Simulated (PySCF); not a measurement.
PySCF input:

```python
from pyscf import gto, scf, mp, cc as ccmod

mol = gto.M(
    atom='''
    C     0.01118773    0.75889942   -0.01238914
    C     1.30488840    1.02329449    0.00343307
    Cl   -0.63700773   -0.85323169    0.00417952
    H    -0.75905041    1.51625302   -0.03695357
    H     2.05291747    0.24314247    0.02802818
    H     1.63880765    2.05237986   -0.00839007
    ''',
    basis='cc-pvdz',
    charge=0,
    spin=0,
    verbose=4,
)

mf = scf.RHF(mol)
mf.conv_tol = 1e-10
mf.max_cycle = 100
mf.kernel()
mp2 = mp.MP2(mf, frozen=7).run()
cc = ccmod.CCSD(mf, frozen=7)
cc.max_cycle = 100
cc.kernel()
et = cc.ccsd_t()
print(f'E(CCSD(T)) = {cc.e_tot + et:.9f}')
```

Predict the final energy.

-537.41480 Eh (CCSD(T)/cc-pVDZ).
